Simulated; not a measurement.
A run for the program: R-RI-MP2/aug-cc-pVTZ on CH4O (SMILES CO) with ghost functions, monomers drawn apart or pushed together. Files ending in .json are basis or fitting sets from the Basis Set Exchange.

Input:
```yaml
crystal:
  periodic: [false, false, false]
  atoms:
    - {symbol: C, position_ang: [-0.41825487, -0.95387706, 5.79359233]}
    - {symbol: O, position_ang: [-0.92093081, 0.25053435, 5.23949355]}
    - {symbol: H, position_ang: [-0.56610216, -1.81122754, 5.12620495]}
    - {symbol: H, position_ang: [-0.97207880, -1.13941072, 6.71331781]}
    - {symbol: H, position_ang: [0.64717357, -0.88330959, 6.04230265]}
    - {symbol: H, position_ang: [-0.46513411, 0.41572577, 4.40669629]}
basis:
  gaussian:
    orbitals: aug-cc-pVTZ
    fitting: {mean_field: def2-universal-JKFIT, correlation: aug-cc-pVTZ-RIFIT.json}
    ghost_atoms:
      - {symbol: C, position_ang: [0.68015228, 0.49605873, 0.41921731]}
      - {symbol: O, position_ang: [0.85019996, 0.37850107, -0.68467860]}
magnetization: {spin_polarized: false}
correlation: {method: mp2, electrons: outside_noble_gas}
scf: {lower_state_search: off}
```

It printed:

```
WARN dft: RAYON_NUM_THREADS=1 ignored (pool sized by the plan → 1); use --threads N
Functional definition: HF
these checks for a lower state are left out or cut short: stability, starts, cluster_reference, orbital_swaps, neighbouring_geometries, increment
integrals: 0.22 GiB planned
376 factors; integrals over basis functions are off by at most 9.7e-1 eV
mean field: 0.41 GiB planned
mean field evaluation 1: about -3129.8753 eV, gradient 3.1e1 eV
mean field evaluation 2: about -3131.2765 eV, gradient 1.8e1 eV
mean field evaluation 4: about -3131.8088 eV, gradient 6.6e-1 eV
mean field -3131.81027120 eV, -115.0919046494 hartree, gradient 1.4e-6 eV, S^2 0.000000; 0 other end points of the search recorded, 0 dependent functions left out
2 core orbitals not correlated
608 factors; their error is unknown
reference -3131.81027120 eV, -115.0919046494 hartree; 7, 7 occupied and 267, 267 virtual orbitals, 608 factors
second order -11.88965318 eV of doubles, -0.00000000 eV of singles
Total energy: -3143.69992438 eV, -115.5288413446 hartree
Checks for a lower state left out: stability, starts, cluster_reference, orbital_swaps, neighbouring_geometries, increment
```

Self-consistency was reached.

Cost: roughly 0.9 core-seconds.
